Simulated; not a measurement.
A geometry optimisation was started from the structure below. Methane (intended: SMILES C), every atom displaced at random, sigma 0.20 A.

```xyz
5

C     -0.1894     0.1116     0.0387
H     -0.7254    -0.0706    -0.7762
H      0.1719     1.0207     0.2102
H     -0.3086    -0.2968     0.9087
H      1.0515    -0.7649    -0.3813
```
Charge 0, spin multiplicity 1.

Q: Does this structure survive relaxation with PBE/def2-TZVP, restricted as run, and what comes out?

A: After 4 energy evaluations the energy has fallen by 57.9 kcal/mol and the intended bonds are there. Against the start: Newly counted as bonds: C1–H5 (1.58 → 1.10 Å). The end point (Td): minimum.

Final geometry:
```xyz
5

C      0.0000     0.0000     0.0000
H     -0.7730    -0.0849    -0.7728
H      0.2716     1.0542     0.1312
H     -0.3841    -0.3988     0.9464
H      0.8855    -0.5705    -0.3047
```

Bonds are judged by distance (1.2 times the sum of covalent radii, 1.32 for bridging hydrogen, 1.5 where pieces are held stiffly; atoms across a flat four-ring of two O, N, S or halogen bridges, and doubly bridged s-block atoms, are not joined).
